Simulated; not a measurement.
System: B20 (FeSi-type) RuSi. Method: PBEsol (plane waves, PAW).

Settings: plane-wave cutoff 520 eV, 8×8×8 k mesh, no spin polarisation, scalar-relativistic PAW data made under PBE.

Computed at the level's own relaxed cell.

Problem. What does this level give for the Voigt–Reuss–Hill shear modulus (Hill average), Young modulus and Voigt–Reuss–Hill bulk modulus?

Solution. 
- Voigt–Reuss–Hill shear modulus (Hill average) = 111 GPa
- Young modulus = 288 GPa
- Voigt–Reuss–Hill bulk modulus = 230 GPa

Elastic constants are with the ions relaxed.

The computed numbers hold no vibrational or temperature effects.
